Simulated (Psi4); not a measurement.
# C3H4F2 (SMILES F/C=C\CF): MP3/6-31G(d) (spherical functions)

What is the energy change on altering one bond length of C3H4F2 at MP3/6-31G* (spherical functions)? 

The calculation is run with Psi4 1.11.

2 further runs of the same task are left out: 2 set aside as unsound or not needed.

## Step 1: The system as given

C3H4F2: 9 atoms, total charge 0, spin state singlet. SMILES: `F/C=C\CF`. Geometry: relaxed at PBE0-D4/def2-TZVP. This is one conformer, not always the lowest.

Bond lengths: F1–C2 1.336 Å, C2–C3 1.320 Å, C3–C4 1.485 Å, C4–F5 1.387 Å, C2–H6 1.084 Å, C3–H7 1.084 Å, C4–H8 1.095 Å, C4–H9 1.091 Å. Some angles: F1–C2–C3 122.6°, C2–C3–C4 124.9°, C3–C4–F5 109.9°, F1–C2–H6 112.2°, C3–C2–H6 125.2°, C2–C3–H7 117.2°, C4–C3–H7 117.9°, C3–C4–H8 111.0°, C3–C4–H9 111.5°, F5–C4–H8 107.0°.

## Step 2: The energy at MP3/6-31G(d) (spherical functions)

Input file c3h4f2.py:

```python
import psi4

psi4.set_memory(2200000000)
psi4.set_num_threads(1)
psi4.set_output_file('output.dat', False)

geom = psi4.geometry("""
0 1
F
C 1 1.336236
C 2 1.320348 1 122.6449
C 3 1.484622 2 124.87974 1 -0.08389
F 4 1.387442 3 109.85592 2 -124.72774
H 2 1.083636 3 125.19573 4 -179.58305
H 3 1.083967 2 117.17873 6 0.30447
H 4 1.094892 5 106.9992 3 120.60351
H 4 1.091431 8 109.11501 5 -116.85365
units angstrom
symmetry c1
""")

psi4.set_options({
    'basis': '6-31G*',
    'puream': True,
    'e_convergence': 1e-09,
    'd_convergence': 1e-08,
    'scf_type': 'pk',
    'num_frozen_docc': 5,
    'mp_type': 'conv',
})

e = psi4.energy("mp3", molecule=geom)
print(f'mp3 energy: {e:.10f} Eh')
```

The run is started by

```console
$ python c3h4f2.py
```

output.dat:

```text
[...]
  Running in c1 symmetry.
[...]
  Nuclear repulsion =  168.442565641322005
[...]
  Multiplicity = 1
[...]
  Nalpha       = 20
  Nbeta        = 20
[...]
    Number of basis functions: 78
[...]
   @RHF iter   1:  -314.68983719828185   -8.09019e-01   4.72694e-03 DIIS/ADIIS
[...]
   @RHF iter  12:  -314.76248926496385   -6.59384e-12   9.18695e-09 DIIS
[...]
    Orbital Energies [Eh]
    ---------------------
    Doubly Occupied:
       1A    -26.314149     2A    -26.266912     3A    -11.335528
       4A    -11.313952     5A    -11.243038     6A     -1.632779
       7A     -1.577135     8A     -1.089064     9A     -0.949402
      10A     -0.819188    11A     -0.751523    12A     -0.712821
      13A     -0.698561    14A     -0.686853    15A     -0.666686
      16A     -0.622441    17A     -0.587560    18A     -0.523196
      19A     -0.516624    20A     -0.384560
[...]
  @RHF Final Energy:  -314.76248926496385
   => Energetics <=
    Nuclear Repulsion Energy =            168.4425656413220054
    One-Electron Energy =                -769.0261644783740849
    Two-Electron Energy =                 285.8211095720881758
    Total Energy =                       -314.7624892649638468
[...]
 Multipole Moments:
 ------------------------------------------------------------------------------------
     Multipole            Electronic (a.u.)      Nuclear  (a.u.)        Total (a.u.)
 ------------------------------------------------------------------------------------
 L = 1.  Multiply by 2.5417464519 to convert [e a0] to [Debye]
 Dipole X            :         -1.6551818            2.2604607            0.6052790
 Dipole Y            :          0.0440814            0.4833088            0.5273901
 Dipole Z            :         -1.9349238            2.2445068            0.3095830
 Magnitude           :                                                    0.8604328
[...]
	SCS-MP2 Total Energy (a.u.)        :  -315.45429664111350
	SOS-MP2 Total Energy (a.u.)        :  -315.44458596700480
[...]
	SOS-PI-MP2 Total Energy (a.u.)     :  -315.49705494408482
[...]
	MP2 Total Energy (a.u.)            :  -315.47371798933085
[...]
	SCS-MP3 Total Energy (a.u.)        :  -315.45942627741215
[...]
	MP3 Total Energy (a.u.)            :  -315.49423653452538
[...]
```

Standard output:

```text
mp3 energy: -315.4942365345 Eh
```

It took 4.5 s on 1 thread of AMD EPYC 9R45 (Zen 5), shared host; peak memory 0.4 GiB.

## Step 3: The distorted shape, same level

Input file input.in:

```
memory 2200 MB

molecule m {
  F     -2.582881     1.320185    -0.456527
  C     -0.756800    -0.083800    -1.148800
  C      0.269900    -0.355400    -0.364300
  C      0.439500     0.155200     1.019400
  F      1.656600     0.811400     1.133700
  H     -0.888900    -0.458700    -2.156900
  H      1.042400    -1.001300    -0.765600
  H      0.449800    -0.666700     1.742700
  H     -0.352600     0.856800     1.286900
  symmetry c1
  no_reorient
  no_com
}

set globals {
  basis 6-31G*
  puream true
  e_convergence 1e-09
  d_convergence 1e-08
  scf_type pk
  num_frozen_docc 5
  mp_type conv
}

energy_value, wavefunction = energy("mp3", return_wfn=True)
```

The run is started by

```console
$ psi4 -n 1 input.in input.out
```

input.out:

```text
[...]
  Running in c1 symmetry.
[...]
  Nuclear repulsion =  150.372783161597624
[...]
  Multiplicity = 1
[...]
  Nalpha       = 20
  Nbeta        = 20
[...]
    Number of basis functions: 78
[...]
   @RHF iter   1:  -314.36711366821362   -1.26726e+00   7.48372e-03 DIIS/ADIIS
[...]
   @RHF iter  15:  -314.55259998855058   -1.16529e-11   9.21220e-09 DIIS
[...]
    Orbital Energies [Eh]
    ---------------------
    Doubly Occupied:
       1A    -26.299705     2A    -26.160573     3A    -11.415474
       4A    -11.349862     5A    -11.329590     6A     -1.608791
       7A     -1.372804     8A     -1.151891     9A     -0.988112
      10A     -0.824081    11A     -0.751883    12A     -0.719451
      13A     -0.694698    14A     -0.680390    15A     -0.572833
      16A     -0.556062    17A     -0.494317    18A     -0.490004
      19A     -0.466701    20A     -0.421638
[...]
  @RHF Final Energy:  -314.55259998855058
   => Energetics <=
    Nuclear Repulsion Energy =            150.3727831615976243
    One-Electron Energy =                -733.1530513344520159
    Two-Electron Energy =                 268.2276681843038659
    Total Energy =                       -314.5525999885505826
[...]
 Multipole Moments:
 ------------------------------------------------------------------------------------
     Multipole            Electronic (a.u.)      Nuclear  (a.u.)        Total (a.u.)
 ------------------------------------------------------------------------------------
 L = 1.  Multiply by 2.5417464519 to convert [e a0] to [Debye]
 Dipole X            :         17.3584963          -15.8174404            1.5410559
 Dipole Y            :        -32.5314417           30.6331502           -1.8982915
 Dipole Z            :         -6.6161742            6.1216865           -0.4944877
 Magnitude           :                                                    2.4945704
[...]
	SCS-MP2 Total Energy (a.u.)        :  -315.28277863893658
	SOS-MP2 Total Energy (a.u.)        :  -315.27511732520304
[...]
	SOS-PI-MP2 Total Energy (a.u.)     :  -315.33069558186861
[...]
	MP2 Total Energy (a.u.)            :  -315.29810126640359
[...]
	SCS-MP3 Total Energy (a.u.)        :  -315.28552773903834
[...]
	MP3 Total Energy (a.u.)            :  -315.30909766681066
[...]
```

It took 4.5 s on 1 thread of AMD EPYC 9R45 (Zen 5), shared host; peak memory 0.4 GiB.

## Step 4: Results

At MP3/6-31G* (spherical functions), 5 core orbitals frozen:

| quantity | value |
| --- | --- |
| first shape: total energy | -315.49424 Eh |
| first shape: HOMO energy (Hartree–Fock orbitals) | -10.46 eV |
| first shape: LUMO energy (Hartree–Fock orbitals) | 4.56 eV |
| first shape: HOMO–LUMO gap (Hartree–Fock orbitals) | 15.02 eV |
| first shape: correlation energy (5 core orbitals frozen) | -731.7 mEh |
| distorted shape: total energy | -315.30910 Eh |
| distorted shape: HOMO energy (Hartree–Fock orbitals) | -11.47 eV |
| distorted shape: LUMO energy (Hartree–Fock orbitals) | -0.42 eV |
| distorted shape: HOMO–LUMO gap (Hartree–Fock orbitals) | 11.05 eV |
| distorted shape: correlation energy (5 core orbitals frozen) | -756.5 mEh |
| energy change with the F1–C2 bond stretched from 1.336 to 2.405 Å | 5.038 eV |

**Reading.** With the F1–C2 bond stretched from 1.336 to 2.405 Å the energy rises by 5.04 eV (486 kJ/mol). The first shape isn't relaxed at this level, so the change isn't measured from a minimum. A restricted reference can't describe the breaking bond well at this length.
